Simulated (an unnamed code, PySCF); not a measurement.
System: C₂H₄N, charge 0, multiplicity 2. SMILES: [CH]1CN1
Structure (B3LYP-D3(BJ)/def2-TZVP (unnamed code) minimum search):
```
C
H 1 1.0833
H 1 1.0868 2 114.94
C 1 1.4618 2 120.74 3 -154.50
H 4 1.0822 1 130.72 2 143.09
N 4 1.3905 5 126.76 1 -83.72
H 6 1.0168 4 117.12 5 15.52
```
Charge 0, spin multiplicity 2.

Unscaled harmonic wavenumbers (cm⁻¹) in rising order, each level at the stationary point that it reaches from this structure (no distance between atoms moves by over 0.3 Å); the order of modes can differ between levels, and a negative number is imaginary. B3LYP-D3(BJ)/def2-TZVP (PySCF, at the structure above): 733, 788, 881, 907, 980, 1071, 1101, 1189, 1221, 1336, 1516, 3089, 3168, 3175, 3448.

HF/3-21G (unnamed code): 753, 844, 883, 984, 1028, 1180, 1220, 1275, 1327, 1347, 1651, 3302, 3374, 3407, 3669. Zero-point energy 37.5 against 35.2 kcal/mol; where all levels lie over 400 cm⁻¹, the wavenumbers are on average 1.065 times those of B3LYP-D3(BJ)/def2-TZVP.

HF/6-31G* (unnamed code): 842, 920, 976, 994, 1071, 1201, 1233, 1337, 1367, 1431, 1663, 3289, 3372, 3381, 3748. Zero-point energy 38.3 against 35.2 kcal/mol; where all levels lie over 400 cm⁻¹, the wavenumbers are on average 1.103 times those of B3LYP-D3(BJ)/def2-TZVP.

B3LYP/6-31G* (unnamed code): 747, 801, 894, 917, 991, 1077, 1103, 1203, 1240, 1351, 1543, 3103, 3178, 3190, 3433. Zero-point energy 35.4 against 35.2 kcal/mol; where all levels lie over 400 cm⁻¹, the wavenumbers are on average 1.010 times those of B3LYP-D3(BJ)/def2-TZVP.
